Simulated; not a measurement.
Breaking the Si1–H2 bond in SiH4 (SMILES [SiH4]) (multiplicity 1 held, fragments rigid). Energies count from the point at 1.480 Å.
Geometry at that point (charge 0, multiplicity 1):
```xyz
5

Si     0.0000     0.0000     0.0000
H     -0.1836    -1.1463    -0.9184
H     -0.7386     1.1725    -0.5205
H      1.4402     0.3279     0.0981
H     -0.5179    -0.3540     1.3408
```

R- and RO- levels are restricted; in cc, def2 and unpolarised 6-31G sets they are followed outwards from rest. Active spaces are followed from a long bond inwards. Curves can end on different states.

Cores are frozen in the correlated methods.

Programs: an electronic-structure code.

R-PBE/cc-pV(T+d)Z gives 5.209 eV for the energy at R = 4.737 Å.

Problem. How do the other levels lie against it? Give each less PBE: R-r2SCAN/cc-pV(T+d)Z, R-B3LYP/cc-pV(T+d)Z, R-wB97X-V/cc-pV(T+d)Z, R-MP2/cc-pV(T+d)Z, R-CCSD(T)/cc-pV(T+d)Z, SC-NEVPT2 on CASSCF(2,2)/cc-pV(T+d)Z, FIC-MRCISD+Q on CASSCF(2,2)/cc-pV(T+d)Z.

Solution. R-r2SCAN/cc-pV(T+d)Z 0.391; R-B3LYP/cc-pV(T+d)Z 0.487; R-wB97X-V/cc-pV(T+d)Z 1.711; R-MP2/cc-pV(T+d)Z 0.404; R-CCSD(T)/cc-pV(T+d)Z -1.490; SC-NEVPT2 on CASSCF(2,2)/cc-pV(T+d)Z -1.229; FIC-MRCISD+Q on CASSCF(2,2)/cc-pV(T+d)Z -1.079 eV. 4 of 7 lie above PBE; the widest gap is to R-wB97X-V/cc-pV(T+d)Z. With the bond this far stretched, restricted CCSD(T) breaks down and falls below both multireference levels: its value is a failure of the method, not the bond's true energy.

Doubts at one or more of the structures used: a restricted determinant that unrestricted orbitals would lower (R-PBE/cc-pV(T+d)Z, R-r2SCAN/cc-pV(T+d)Z, R-B3LYP/cc-pV(T+d)Z, R-wB97X-V/cc-pV(T+d)Z, R-MP2/cc-pV(T+d)Z, R-CCSD(T)/cc-pV(T+d)Z); other coupled-cluster roots lie near (R-CCSD(T)/cc-pV(T+d)Z); T1 above 0.05 (R-CCSD(T)/cc-pV(T+d)Z).
